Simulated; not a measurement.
**Nudged elastic band run: C2H6N**

Input file:

```yaml
crystal:
  periodic: [false, false, false]
  atoms:
    - { symbol: C, position_ang: [-0.821638, -0.673924, 0.996897] }
    - { symbol: "N", position_ang: [-0.127453, -1.731725, 1.009502] }
    - { symbol: C, position_ang: [0.663699, 1.123343, -1.418437] }
    - { symbol: H, position_ang: [-0.679247, 0.178646, 1.682603] }
    - { symbol: H, position_ang: [-1.629336, -0.574417, 0.258209] }
    - { symbol: H, position_ang: [0.588415, -1.698349, 1.739209] }
    - { symbol: H, position_ang: [-0.128884, 1.662199, -1.936432] }
    - { symbol: H, position_ang: [1.376395, 1.669979, -0.802454] }
    - { symbol: H, position_ang: [0.758049, 0.044248, -1.529198] }
magnetization:
  spin_polarized: true
  initial_magnetization: 1
basis:
  gaussian: { orbitals: def2-SVPD }
hamiltonian:
  xc: pbe0
  dispersion: d4
neb:
  order_check: false
  images: 5
  f_tol: 0.03
  max_iterations: 60
  final_atoms:
    - { symbol: C, position_ang: [-0.56058227, -0.19209377, 0.35645211] }
    - { symbol: "N", position_ang: [0.03556768, -1.35092582, 0.94448721] }
    - { symbol: C, position_ang: [0.29398497, 0.51983088, -0.68716402] }
    - { symbol: H, position_ang: [-0.78681973, 0.5171397, 1.18204873] }
    - { symbol: H, position_ang: [-1.53788907, -0.47365562, -0.06790107] }
    - { symbol: H, position_ang: [1.01992045, -1.12892701, 1.14191697] }
    - { symbol: H, position_ang: [-0.24019737, 1.38529333, -1.10469501] }
    - { symbol: H, position_ang: [1.23628929, 0.88184449, -0.24894612] }
    - { symbol: H, position_ang: [0.53972605, -0.15850618, -1.51629979] }
  initial_path:
    images:
      - { positions_ang: [[-0.821638, -0.673924, 0.996897], [-0.127453, -1.731725, 1.009502], [0.663699, 1.123343, -1.418437], [-0.679247, 0.178646, 1.682603], [-1.629336, -0.574417, 0.258209], [0.588415, -1.698349, 1.739209], [-0.128884, 1.662199, -1.936432], [1.376395, 1.669979, -0.802454], [0.758049, 0.044248, -1.529198]] }
      - { positions_ang: [[-0.77150692, -0.5776808, 0.87563671], [-0.08688228, -1.642504, 0.94602688], [0.59389258, 0.99293538, -1.26393722], [-0.65647632, 0.28770753, 1.54244711], [-1.60509597, -0.53908581, 0.17790038], [0.65043923, -1.59100351, 1.64831858], [-0.19949227, 1.56466044, -1.71822801], [1.33007946, 1.50598984, -0.66024382], [0.7450425, -0.00101905, -1.54802162]] }
      - { positions_ang: [[-0.72137585, -0.48143761, 0.75437642], [-0.04631156, -1.55328301, 0.88255177], [0.52408615, 0.86252776, -1.10943743], [-0.63370565, 0.39676905, 1.40229121], [-1.58085595, -0.50375463, 0.09759176], [0.71246346, -1.48365802, 1.55742817], [-0.27010053, 1.46712188, -1.50002402], [1.28376391, 1.34200068, -0.51803364], [0.732036, -0.0462861, -1.56684524]] }
      - { positions_ang: [[-0.67124477, -0.38519441, 0.63311613], [-0.00574084, -1.46406201, 0.81907665], [0.45427973, 0.73212013, -0.95493765], [-0.61093497, 0.50583058, 1.26213532], [-1.55661592, -0.46842344, 0.01728314], [0.7744877, -1.37631253, 1.46653775], [-0.3407088, 1.36958332, -1.28182003], [1.23744837, 1.17801152, -0.37582347], [0.7190295, -0.09155314, -1.58566886]] }
      - { positions_ang: [[-0.63435727, -0.32082753, 0.54089479], [0.00802867, -1.42634995, 0.86088017], [0.40084815, 0.66135705, -0.86567977], [-0.66956322, 0.50960028, 1.23543979], [-1.55037364, -0.4701675, -0.0111116], [0.85629861, -1.29385069, 1.35833083], [-0.30720499, 1.37481999, -1.22277835], [1.23706201, 1.07928917, -0.33353102], [0.65926168, -0.11387082, -1.56254583]] }
      - { positions_ang: [[-0.59746977, -0.25646065, 0.44867345], [0.02179817, -1.38863788, 0.90268369], [0.34741656, 0.59059397, -0.7764219], [-0.72819148, 0.51336999, 1.20874426], [-1.54413135, -0.47191156, -0.03950634], [0.93810953, -1.21138885, 1.2501239], [-0.27370118, 1.38005666, -1.16373668], [1.23667565, 0.98056683, -0.29123857], [0.59949387, -0.1361885, -1.53942281]] }
      - { positions_ang: [[-0.56058227, -0.19209377, 0.35645211], [0.03556768, -1.35092582, 0.94448721], [0.29398497, 0.51983088, -0.68716402], [-0.78681973, 0.5171397, 1.18204873], [-1.53788907, -0.47365562, -0.06790107], [1.01992045, -1.12892701, 1.14191697], [-0.24019737, 1.38529333, -1.10469501], [1.23628929, 0.88184449, -0.24894612], [0.53972605, -0.15850618, -1.51629979]] }
```

Launched with:

```bash
$ dft run input.yaml --threads 4 --pin off --max-ram 5120MiB --backend cpu --events-out ev --progress --plain --runs-dir out
```

Output, in part (warnings, iteration lines):

```
NEB end point (image 0): max|allowed force component| = 2.488e-2 eV/Å (the criterion of neb.relax_end_points is 1.000e-2)
NEB end point (image 6): max|allowed force component| = 1.272e-2 eV/Å (the criterion of neb.relax_end_points is 1.000e-2)
NEB iter   1: max|band force component| = 1.983e0 eV/Å  barrier→ = 0.1786 eV  barrier← = 1.4805 eV  Δτ_max = 0.1993 Å  (228 SCF iters)
NEB iter   2: max|band force component| = 1.956e0 eV/Å  barrier→ = 0.1974 eV  barrier← = 1.4993 eV  Δτ_max = 0.1822 Å  (204 SCF iters)
NEB iter   3: max|band force component| = 1.777e0 eV/Å  barrier→ = 0.2511 eV  barrier← = 1.5529 eV  Δτ_max = 0.1440 Å  (201 SCF iters)
NEB iter   4: max|band force component| = 1.082e0 eV/Å  barrier→ = 0.1329 eV  barrier← = 1.4347 eV  Δτ_max = 0.1949 Å  (192 SCF iters)
NEB iter   5: max|band force component| = 6.656e-1 eV/Å  barrier→ = 0.0890 eV  barrier← = 1.3908 eV  Δτ_max = 0.1986 Å  (195 SCF iters)
NEB iter   6: max|band force component| = 4.234e0 eV/Å  barrier→ = 1.0198 eV  barrier← = 2.3216 eV  Δτ_max = 0.0998 Å  (198 SCF iters)
NEB iter   7: max|band force component| = 2.805e0 eV/Å  barrier→ = 0.2401 eV  barrier← = 1.5420 eV  Δτ_max = 0.1831 Å  (196 SCF iters)
NEB iter   8: max|band force component| = 1.507e0 eV/Å  barrier→ = 0.1599 eV  barrier← = 1.4617 eV  Δτ_max = 0.1195 Å  (187 SCF iters)
NEB iter   9: max|band force component| = 3.758e-1 eV/Å  barrier→ = 0.0666 eV  barrier← = 1.3685 eV  CI = image 3  Δτ_max = 0.2000 Å  (193 SCF iters)
NEB iter  10: max|band force component| = 3.219e0 eV/Å  barrier→ = 0.8436 eV  barrier← = 2.1455 eV  CI = image 1  Δτ_max = 0.1006 Å  (204 SCF iters)
NEB iter  11: max|band force component| = 2.509e0 eV/Å  barrier→ = 0.5796 eV  barrier← = 1.8815 eV  CI = image 1  Δτ_max = 0.2000 Å  (194 SCF iters)
NEB iter  12: max|band force component| = 4.545e0 eV/Å  barrier→ = 1.0763 eV  barrier← = 2.3782 eV  CI = image 3  Δτ_max = 0.0997 Å  (194 SCF iters)
NEB iter  13: max|band force component| = 2.570e0 eV/Å  barrier→ = 0.6305 eV  barrier← = 1.9323 eV  CI = image 3  Δτ_max = 0.2000 Å  (198 SCF iters)
NEB iter  14: max|band force component| = 2.272e0 eV/Å  barrier→ = 0.4687 eV  barrier← = 1.7706 eV  CI = image 3  Δτ_max = 0.1972 Å  (192 SCF iters)
NEB iter  15: max|band force component| = 1.833e0 eV/Å  barrier→ = 0.1533 eV  barrier← = 1.4551 eV  CI = image 3  Δτ_max = 0.2000 Å  (195 SCF iters)
NEB iter  16: max|band force component| = 1.584e0 eV/Å  barrier→ = 0.1608 eV  barrier← = 1.4626 eV  CI = image 2  Δτ_max = 0.1994 Å  (202 SCF iters)
NEB iter  17: max|band force component| = 1.563e0 eV/Å  barrier→ = 0.2394 eV  barrier← = 1.5413 eV  CI = image 1  Δτ_max = 0.2000 Å  (195 SCF iters)
NEB iter  18: max|band force component| = 1.269e0 eV/Å  barrier→ = 0.2671 eV  barrier← = 1.5690 eV  CI = image 1  Δτ_max = 0.2000 Å  (193 SCF iters)
NEB iter  19: max|band force component| = 9.258e-1 eV/Å  barrier→ = 0.1268 eV  barrier← = 1.4287 eV  CI = image 4  Δτ_max = 0.1991 Å  (192 SCF iters)
NEB iter  20: max|band force component| = 2.054e0 eV/Å  barrier→ = 0.2387 eV  barrier← = 1.5405 eV  CI = image 4  Δτ_max = 0.1050 Å  (195 SCF iters)
NEB iter  21: max|band force component| = 1.650e0 eV/Å  barrier→ = 0.1890 eV  barrier← = 1.4908 eV  CI = image 1  Δτ_max = 0.1005 Å  (189 SCF iters)
NEB iter  22: max|band force component| = 1.306e0 eV/Å  barrier→ = 0.1763 eV  barrier← = 1.4781 eV  CI = image 4  Δτ_max = 0.1012 Å  (194 SCF iters)
NEB iter  23: max|band force component| = 8.943e-1 eV/Å  barrier→ = 0.0823 eV  barrier← = 1.3842 eV  CI = image 4  Δτ_max = 0.1022 Å  (186 SCF iters)
NEB iter  24: max|band force component| = 2.884e0 eV/Å  barrier→ = 0.2086 eV  barrier← = 1.5105 eV  CI = image 1  Δτ_max = 0.0499 Å  (203 SCF iters)
NEB iter  25: max|band force component| = 2.417e0 eV/Å  barrier→ = 0.1491 eV  barrier← = 1.4510 eV  CI = image 1  Δτ_max = 0.0993 Å  (184 SCF iters)
NEB iter  26: max|band force component| = 1.770e0 eV/Å  barrier→ = 0.0938 eV  barrier← = 1.3956 eV  CI = image 1  Δτ_max = 0.1972 Å  (192 SCF iters)
NEB iter  27: max|band force component| = 1.457e0 eV/Å  barrier→ = 0.1460 eV  barrier← = 1.4479 eV  CI = image 2  Δτ_max = 0.2000 Å  (187 SCF iters)
NEB iter  28: max|band force component| = 1.078e0 eV/Å  barrier→ = 0.1114 eV  barrier← = 1.4133 eV  CI = image 1  Δτ_max = 0.1962 Å  (204 SCF iters)
NEB iter  29: max|band force component| = 2.534e0 eV/Å  barrier→ = 0.3706 eV  barrier← = 1.6725 eV  CI = image 3  Δτ_max = 0.1001 Å  (193 SCF iters)
NEB iter  30: max|band force component| = 2.191e0 eV/Å  barrier→ = 0.2826 eV  barrier← = 1.5844 eV  CI = image 3  Δτ_max = 0.1017 Å  (191 SCF iters)
NEB iter  31: max|band force component| = 2.162e0 eV/Å  barrier→ = 0.2525 eV  barrier← = 1.5544 eV  CI = image 3  Δτ_max = 0.1008 Å  (192 SCF iters)
NEB iter  32: max|band force component| = 2.130e0 eV/Å  barrier→ = 0.2709 eV  barrier← = 1.5728 eV  CI = image 3  Δτ_max = 0.1011 Å  (192 SCF iters)
NEB iter  33: max|band force component| = 4.614e0 eV/Å  barrier→ = 0.3337 eV  barrier← = 1.6355 eV  CI = image 1  Δτ_max = 0.0502 Å  (188 SCF iters)
NEB iter  34: max|band force component| = 3.858e0 eV/Å  barrier→ = 0.2370 eV  barrier← = 1.5389 eV  CI = image 1  Δτ_max = 0.1008 Å  (187 SCF iters)
NEB iter  35: max|band force component| = 2.414e0 eV/Å  barrier→ = 0.2405 eV  barrier← = 1.5424 eV  CI = image 2  Δτ_max = 0.1005 Å  (183 SCF iters)
NEB iter  36: max|band force component| = 2.142e0 eV/Å  barrier→ = 0.1802 eV  barrier← = 1.4821 eV  CI = image 2  Δτ_max = 0.1991 Å  (191 SCF iters)
NEB iter  37: max|band force component| = 1.603e0 eV/Å  barrier→ = 0.1463 eV  barrier← = 1.4482 eV  CI = image 3  Δτ_max = 0.2000 Å  (195 SCF iters)
NEB iter  38: max|band force component| = 3.270e0 eV/Å  barrier→ = 0.8674 eV  barrier← = 2.1693 eV  CI = image 1  Δτ_max = 0.1021 Å  (198 SCF iters)
NEB iter  39: max|band force component| = 2.876e0 eV/Å  barrier→ = 0.7640 eV  barrier← = 2.0659 eV  CI = image 1  Δτ_max = 0.2000 Å  (198 SCF iters)
NEB iter  40: max|band force component| = 1.935e0 eV/Å  barrier→ = 0.3301 eV  barrier← = 1.6319 eV  CI = image 1  Δτ_max = 0.1994 Å  (198 SCF iters)
NEB iter  41: max|band force component| = 1.876e0 eV/Å  barrier→ = 0.2558 eV  barrier← = 1.5577 eV  CI = image 1  Δτ_max = 0.1992 Å  (205 SCF iters)
NEB iter  42: max|band force component| = 2.442e0 eV/Å  barrier→ = 0.4405 eV  barrier← = 1.7423 eV  CI = image 2  Δτ_max = 0.1002 Å  (193 SCF iters)
NEB iter  43: max|band force component| = 2.063e0 eV/Å  barrier→ = 0.2489 eV  barrier← = 1.5508 eV  CI = image 2  Δτ_max = 0.1006 Å  (182 SCF iters)
NEB iter  44: max|band force component| = 1.912e0 eV/Å  barrier→ = 0.2113 eV  barrier← = 1.5131 eV  CI = image 2  Δτ_max = 0.0999 Å  (186 SCF iters)
NEB iter  45: max|band force component| = 1.632e0 eV/Å  barrier→ = 0.1164 eV  barrier← = 1.4182 eV  CI = image 3  Δτ_max = 0.1009 Å  (187 SCF iters)
NEB iter  46: max|band force component| = 1.591e0 eV/Å  barrier→ = 0.0986 eV  barrier← = 1.4005 eV  CI = image 1  Δτ_max = 0.1001 Å  (187 SCF iters)
NEB iter  47: max|band force component| = 1.247e0 eV/Å  barrier→ = 0.0995 eV  barrier← = 1.4014 eV  CI = image 2  Δτ_max = 0.0998 Å  (193 SCF iters)
NEB iter  48: max|band force component| = 1.066e0 eV/Å  barrier→ = 0.0776 eV  barrier← = 1.3795 eV  CI = image 2  Δτ_max = 0.1412 Å  (186 SCF iters)
NEB iter  49: max|band force component| = 1.220e0 eV/Å  barrier→ = 0.1331 eV  barrier← = 1.4349 eV  CI = image 4  Δτ_max = 0.2000 Å  (194 SCF iters)
NEB iter  50: max|band force component| = 8.417e0 eV/Å  barrier→ = 1.3858 eV  barrier← = 2.6876 eV  CI = image 3  Δτ_max = 0.1005 Å  (195 SCF iters)
NEB iter  51: max|band force component| = 7.957e0 eV/Å  barrier→ = 1.2782 eV  barrier← = 2.5801 eV  CI = image 3  Δτ_max = 0.2000 Å  (184 SCF iters)
NEB iter  52: max|band force component| = 5.733e0 eV/Å  barrier→ = 0.8120 eV  barrier← = 2.1139 eV  CI = image 3  Δτ_max = 0.2000 Å  (198 SCF iters)
NEB iter  53: max|band force component| = 4.946e0 eV/Å  barrier→ = 0.7443 eV  barrier← = 2.0461 eV  CI = image 3  Δτ_max = 0.2000 Å  (190 SCF iters)
NEB iter  54: max|band force component| = 4.380e0 eV/Å  barrier→ = 0.7067 eV  barrier← = 2.0085 eV  CI = image 3  Δτ_max = 0.2000 Å  (200 SCF iters)
NEB iter  55: max|band force component| = 3.263e0 eV/Å  barrier→ = 0.6297 eV  barrier← = 1.9315 eV  CI = image 3  Δτ_max = 0.2000 Å  (192 SCF iters)
NEB iter  56: max|band force component| = 2.620e0 eV/Å  barrier→ = 0.4383 eV  barrier← = 1.7402 eV  CI = image 3  Δτ_max = 0.2000 Å  (199 SCF iters)
NEB iter  57: max|band force component| = 1.492e1 eV/Å  barrier→ = 3.0140 eV  barrier← = 4.3158 eV  CI = image 1  Δτ_max = 0.0993 Å  (196 SCF iters)
NEB iter  58: max|band force component| = 6.224e0 eV/Å  barrier→ = 0.7752 eV  barrier← = 2.0771 eV  CI = image 1  Δτ_max = 0.1991 Å  (188 SCF iters)
NEB iter  59: max|band force component| = 3.230e0 eV/Å  barrier→ = 0.2258 eV  barrier← = 1.5276 eV  CI = image 1  Δτ_max = 0.1993 Å  (198 SCF iters)
NEB iter  60: max|band force component| = 2.408e0 eV/Å  barrier→ = 0.3837 eV  barrier← = 1.6856 eV  CI = image 3  Δτ_max = 0.2000 Å  (198 SCF iters)
Error: NEB band did not converge after 60 iterations: max|band force component| = 2.41e0 eV/Å (threshold 3.0e-2); raise `neb.max_iterations` in a new run, which can start from the last band evaluated (`neb.initial_path`, with `crystal.atoms` and `neb.final_atoms` set to its first and last images), …
```

The run ended unconverged. The band didn't meet its force threshold, so its energies are provisional: the largest band force was still 2.41 eV/Å, and over the last iterations the top moved between 0.23 and 0.78 eV.

Final band (atoms are numbered from 1 in the order of the input):

| image | path coordinate (Å) | energy (eV) | C1–C3 (Å) |
| --- | --- | --- | --- |
| 0 | 0.00 | 0.00 | 3.36 |
| 1 | 0.92 | 0.15 | 3.37 |
| 2 | 2.48 | 0.03 | 3.48 |
| 3 | 3.93 | 0.38 | 2.13 |
| 4 | 5.07 | -1.23 | 1.54 |
| 5 | 6.20 | -1.20 | 1.54 |
| 6 | 7.33 | -1.30 | 1.53 |

The run took 9.9 min on 4 threads of Arm Neoverse N1, on a shared host, peak memory 0.25 GiB.
